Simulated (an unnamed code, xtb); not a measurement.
Pair of molecules: C2H4 (SMILES C=C) (first 6 atoms) with C2H2 (SMILES C#C); geometry from B3LYP-D3(BJ)/def2-TZVP, rigid monomers moved along the line of their centres of mass till C2···H9 is 2.51 Å.
(charge 0, multiplicity 1):
```xyz
10

C     -0.3878    -0.5642    -0.4190
C      0.3435     0.5412    -0.4330
H      0.0664    -1.5477    -0.4226
H     -1.4705    -0.5308    -0.4056
H     -0.1107     1.5247    -0.4318
H      1.4262     0.5077    -0.4487
C      0.0221     0.0108     3.0639
C      0.0374     0.0191     4.2613
H      0.0095     0.0021     1.9987
H      0.0500     0.0278     5.3237
```

Monomers are frozen at their geometry in the pair; levels with a basis set take the counterpoise correction.

Cores are frozen in the correlated methods. CBS(a, b) extrapolates the correlation energy as X⁻³ and adds the Hartree–Fock energy of set b.

The values were computed with the unnamed code (Gaussian orbitals); xtb for the GFN methods. Each number belongs to the level named beside it.

Q: Give the interaction energy at the level GFN1-xTB.

A: -0.7 kcal/mol

The unnamed code is a program for electronic structure.
